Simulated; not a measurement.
A geometry optimisation was started from the structure below. Acetylene (intended: SMILES C#C), every atom displaced at random, sigma 0.30 A.

```xyz
4

C     -0.5802     0.0919    -0.2351
C      0.3554     0.1932     0.1904
H     -1.4683    -0.3216    -0.6036
H      1.6932     0.0365     0.6482
```
Charge 0, spin multiplicity 1.

### Question
Where does a relaxation with frozen-core CCSD(T)/def2-TZVP, restricted take it?

### Answer
After 6 energy evaluations the energy has fallen by 89.2 kcal/mol and the intended bonds are there. Against the start: Newly counted as bonds: C2–H4 (1.42 → 1.07 Å). The end point (D∞h): minimum.

Final geometry:
Bond lengths (Å): C1–C2 1.210, C1–H3 1.066, C2–H4 1.066; angles (°): C2–C1–H3 180.0, C1–C2–H4 180.0.

Bonds are judged by distance (1.2 times the sum of covalent radii, 1.32 for bridging hydrogen, 1.5 where pieces are held stiffly; atoms across a flat four-ring of two O, N, S or halogen bridges, and doubly bridged s-block atoms, are not joined).
